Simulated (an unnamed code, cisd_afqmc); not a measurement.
Species: NaCl, charge 0, singlet. NaCl (SMILES [Na][Cl]).
B3LYP-D3(BJ)/def2-TZVP minimum from the unnamed code:
```xyz
2

Na     0.0000     0.0000    -1.4348
Cl     0.0000     0.0000     0.9284
```

Atomisation energy term by term, kcal/mol (programs: unnamed code, cisd_afqmc). Radicals and triplets start from unrestricted determinants; spin-orbit coupling is neglected. Correlated methods leave the cores frozen. No relativity. The Monte Carlo rows (phaseless AFQMC, CISD trial, step 0.005/hartree) carry one-sigma bars that omit the constraint's bias. Outlying blocks are dropped, and bars are widened where a walk drifts. Over all cases where full CI ran beside it in this data, AFQMC minus full CI had a median of +0.1 mEh and passed +0.4 mEh in a tenth of the cases. CBS(X,Y): correlation extrapolated as X^-3, Hartree-Fock from the larger set. A bracket is a step between two methods taken in the basis named. Full CI freezes restricted core orbitals, also for open shells; the composite that ends in it estimates full CI at the basis-set limit. Where a partner has so few electrons that a lower coupled-cluster level is exact, that level stands in.

```csv
term,basis,kcal/mol
Hartree-Fock,def2-QZVPP,69.90
CCSD correlation,"CBS(def2-TZVPP,def2-QZVPP)",27.61
(T),"CBS(def2-TZVPP,def2-QZVPP)",2.32
CCSDT(Q) - CCSD(T),def2-QZVPP,-0.04
FCI - CCSDT(Q),def2-SVP,0.00
minus zero-point energy,"B3LYP-D3(BJ)/def2-TZVP, harmonic",-0.52
sum: D0,,99.3
```

The step beyond CCSD(T) by other levels: FCI in def2-SVP 0.09; CCSDTQ in def2-SVP 0.08; AFQMC/CISD in def2-SVP 0.27 ± 0.11; CCSDT(Q) in def2-SVP 0.09; AFQMC/CISD in def2-TZVPP 0.21 ± 0.20; CCSDT(Q) in def2-TZVPP -0.05; AFQMC/CISD in def2-QZVPP 0.82 ± 0.24 kcal/mol.
